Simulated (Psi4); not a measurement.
# UB2PLYP/cc-pVTZ (density fitting for correlation) run of NO2 (SMILES [O]N=O)

What is the vertical doublet–quartet gap of NO2 at UB2PLYP/cc-pVTZ (density fitting for correlation)? 

The calculation is run with Psi4 1.11.

4 further runs of the same task are left out: 4 that didn't finish.

## 1. The system as given

NO2: 3 atoms, total charge 0, spin state doublet. As SMILES, `[O]N=O`. The shape is that of a PBE0-D4/def2-TZVP optimisation.

Bond lengths: O1–N2 1.183 Å, N2–O3 1.183 Å. Angles: O1–N2–O3 134.8°.

## 2. The energy at UB2PLYP/cc-pVTZ (density fitting for correlation)

The input, input.inp:

```
memory 2.2 GB

molecule molecule1 {
  0 2
  O
  N 1 1.182713
  O 2 1.182717 1 134.7938
  symmetry c1
}

set basis cc-pVTZ
set reference uks
set puream true
set e_convergence 1e-09
set d_convergence 1e-08
set scf_type pk
set dft_radial_points 99
set dft_spherical_points 590
set num_frozen_docc 3
set maxiter 100

energy("b2plyp")
```

The run is started by

```console
$ psi4 -i input.inp -o input.out -n 1
```

input.out:

```text
[...]
  Running in c1 symmetry.
[...]
  Nuclear repulsion =   65.620561215286727
[...]
  Multiplicity = 2
[...]
  Nalpha       = 12
  Nbeta        = 11
[...]
    Number of basis functions: 90
[...]
   @UKS iter   1:  -204.72582444767747   -2.62388e-01   5.51980e-03 DIIS/ADIIS
[...]
   @UKS iter  13:  -204.80530605694372   -1.24771e-11   8.81578e-09 DIIS
[...]
   @S^2 Observed:                7.586581987E-01
[...]
    Orbital Energies [Eh]
    ---------------------
    Alpha Occupied:
       1A    -19.846069     2A    -19.846043     3A    -15.113233
       4A     -1.461099     5A     -1.298975     6A     -0.798714
       7A     -0.693688     8A     -0.675211     9A     -0.660851
      10A     -0.476455    11A     -0.445242    12A     -0.373666
    Alpha Virtual:
      13A     -0.017920    14A      0.272460    15A      0.345176
      16A      0.453520    17A      0.463168    18A      0.465474
      19A      0.557654    20A      0.612032    21A      0.660606
      22A      0.672742    23A      0.682683    24A      0.723871
      25A      0.725368    26A      0.995577    27A      0.995802
[...]
  @UKS Final Energy:  -204.80530605694372
   => Energetics <=
    Nuclear Repulsion Energy =             65.6205612152867275
    One-Electron Energy =                -409.9318562225539040
    Two-Electron Energy =                 150.9797500169205478
    DFT Exchange-Correlation Energy =     -11.4737610665970919
    Empirical Dispersion Energy =           0.0000000000000000
    VV10 Nonlocal Energy =                  0.0000000000000000
    Total Energy =                       -204.8053060569437207
[...]
 Multipole Moments:
 ------------------------------------------------------------------------------------
     Multipole            Electronic (a.u.)      Nuclear  (a.u.)        Total (a.u.)
 ------------------------------------------------------------------------------------
 L = 1.  Multiply by 2.5417464519 to convert [e a0] to [Debye]
 Dipole X            :         -0.1714105            0.0020756           -0.1693349
 Dipole Y            :         -0.0713522            0.0008641           -0.0704881
 Dipole Z            :          0.0000000            0.0000000            0.0000000
 Magnitude           :                                                    0.1834199
[...]
```

Run time: 15 s. Hardware: 1 thread of Intel Xeon Platinum 8259CL at 2.50GHz (Skylake/Cascade Lake), shared host; peak memory 0.74 GiB.

## 3. The quartet at the same level

The input, job.inp:

```
memory 2200 mb

molecule {
  0 4
  O      0.209760    -1.082190     0.000620
  N     -0.265470    -0.009110    -0.145890
  O      0.055690     1.091300     0.145270
  units angstrom
  symmetry c1
  no_reorient
  no_com
}

set basis cc-pVTZ
set reference uks
set puream true
set e_convergence 1e-09
set d_convergence 1e-08
set scf_type pk
set dft_radial_points 99
set dft_spherical_points 590
set num_frozen_docc 3
set maxiter 100

e, wfn = energy('b2plyp', return_wfn=True)
print_variables()
```

The run is started by

```console
$ psi4 -i job.inp -o job.out -n 1
```

job.out:

```text
[...]
  Running in c1 symmetry.
[...]
  Nuclear repulsion =   65.620562169471697
[...]
  Multiplicity = 4
[...]
  Nalpha       = 13
  Nbeta        = 10
[...]
    Number of basis functions: 90
[...]
   @UKS iter   1:  -204.62957781261949   -1.66141e-01   3.08342e-03 ADIIS/DIIS
[...]
   @UKS iter  13:  -204.66716484990582   -1.09139e-11   7.04256e-09 DIIS
[...]
   @S^2 Observed:                3.771705984E+00
[...]
    Orbital Energies [Eh]
    ---------------------
    Alpha Occupied:
       1A    -19.874402     2A    -19.874391     3A    -14.992783
       4A     -1.472257     5A     -1.324884     6A     -0.821813
       7A     -0.712386     8A     -0.700553     9A     -0.691625
      10A     -0.550877    11A     -0.527605    12A     -0.380076
      13A     -0.261964
    Alpha Virtual:
      14A      0.260767    15A      0.342090    16A      0.463369
      17A      0.470597    18A      0.477363    19A      0.564318
      20A      0.595703    21A      0.646335    22A      0.675180
      23A      0.677905    24A      0.702874    25A      0.708597
[...]
  @UKS Final Energy:  -204.66716484990582
   => Energetics <=
    Nuclear Repulsion Energy =             65.6205621694716967
    One-Electron Energy =                -409.9811703854172720
    Two-Electron Energy =                 151.2122676372553656
    DFT Exchange-Correlation Energy =     -11.5188242712155926
    Empirical Dispersion Energy =           0.0000000000000000
    VV10 Nonlocal Energy =                  0.0000000000000000
    Total Energy =                       -204.6671648499058165
[...]
 Multipole Moments:
 ------------------------------------------------------------------------------------
     Multipole            Electronic (a.u.)      Nuclear  (a.u.)        Total (a.u.)
 ------------------------------------------------------------------------------------
 L = 1.  Multiply by 2.5417464519 to convert [e a0] to [Debye]
 Dipole X            :         -0.5107903            0.5013632           -0.0094271
 Dipole Y            :         -0.0175340            0.0172154           -0.0003186
 Dipole Z            :         -0.2808725            0.2756921           -0.0051803
 Magnitude           :                                                    0.0107614
[...]
```

Run time: 15 s. Hardware: 1 thread of Intel Xeon Platinum 8259CL at 2.50GHz (Skylake/Cascade Lake), shared host; peak memory 0.74 GiB.

## 4. Summary of results

Level: UB2PLYP/cc-pVTZ (density fitting for correlation), 3 core orbitals frozen.

| quantity | value |
| --- | --- |
| doublet: total energy | -205.02949 Eh |
| doublet: HOMO energy (SCF part's orbitals) (highest over α and β) | -10.17 eV |
| doublet: LUMO energy (SCF part's orbitals) (lowest over α and β) | -1.87 eV |
| doublet: ⟨S²⟩ | 0.759 |
| quartet: total energy | -204.85375 Eh |
| quartet: HOMO energy (SCF part's orbitals) (highest over α and β) | -7.13 eV |
| quartet: LUMO energy (SCF part's orbitals) (lowest over α and β) | -4.06 eV |
| quartet: ⟨S²⟩ | 3.772 |
| vertical energy of the quartet above the doublet | 4.782 eV |

**Reading.** At this shape the quartet lies 4.78 eV (110 kcal/mol) above the doublet.
